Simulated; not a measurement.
`C/C=C(/C)F` → `C=C(C)F` + `[CH2]` (triplet) at 600 K and 1 bar (formal loss of a carbene).

Calculated with an electronic-structure code (gas phase, PBE0-D4/def2-TZVP geometries, no zero-point term in ΔE). CCSD(T)/CBS is the MP2 limit (def2-TZVPP, def2-QZVPP) plus CCSD(T) − MP2 in def2-TZVPP, frozen cores. This one scheme is used for every species. Triplets are unrestricted, without spin–orbit coupling.

```tsv
species	CCSD(T)/CBS energy (Eh)	H − E (kJ/mol)	S (J/(mol·K))
`C/C=C(/C)F`	-256.19879	321.1	404.7
`C=C(C)F`	-216.93493	233.6	349.2
`[CH2]` (triplet)	-39.09499	66.5	220.8
```

H − E and S are ideal-gas, rigid-rotor, harmonic terms from PBE0-D4/def2-TZVP, with the whole ground term of open shells counted as degenerate. 1 Eh = 2625.50 kJ/mol, R = 8.31446 J/(mol·K).

By hand: ΔE, ΔH, ΔS and ΔG.

ΔE = (-216.93493) + (-39.09499) − (-256.19879) = 0.16887 Eh = 443.4 kJ/mol. Δ(H − E) = 233.6 + 66.5 − 321.1 = -21.0, so ΔH = 422.4 kJ/mol. ΔS = 349.2 + 220.8 − 404.7 = 165.3 J/(mol·K). ΔG = 422.4 − 600 × (165.3)/1000 = 323.2 kJ/mol.

By hand: the equilibrium constant, and the temperature at which ΔG would vanish if ΔH and ΔS stayed fixed.

log₁₀ K = −ΔG/(RT ln 10) = -28.1. ΔG = 0 at ΔH/ΔS = 2555 K, far beyond where these terms or the molecules hold.

The number of gas molecules changes by +1, which sets the sign of ΔS. A doubt of 5 kJ/mol in ΔE shifts log₁₀ K by 0.4 here. A triplet takes part, so the spin changes. These are equilibria of isolated gas molecules and say nothing of rates. Largest T1 diagnostic: 0.011 (customary marks: 0.02 for closed shells, 0.045 for open ones).

Wall-clock times of runs on species here (3 to 12 atoms): PBE0-D4/def2-TZVPP single point (3 runs), 0.5 to 1.4 s each on 2 to 4 threads; PBE0-D4/def2-TZVP relaxation (3 runs), 2.4 to 11 s each on 2 to 4 threads; MP2/def2-QZVPP single point (2 runs), 9.5 to 12 s each on 4 threads; PBE0-D4/def2-TZVP vibrational analysis (3 runs), 1.9 to 74 s each on 2 to 4 threads. They ran on various AMD EPYC, Arm Neoverse and Intel Xeon processors. The hosts were shared, and the program was a development build.
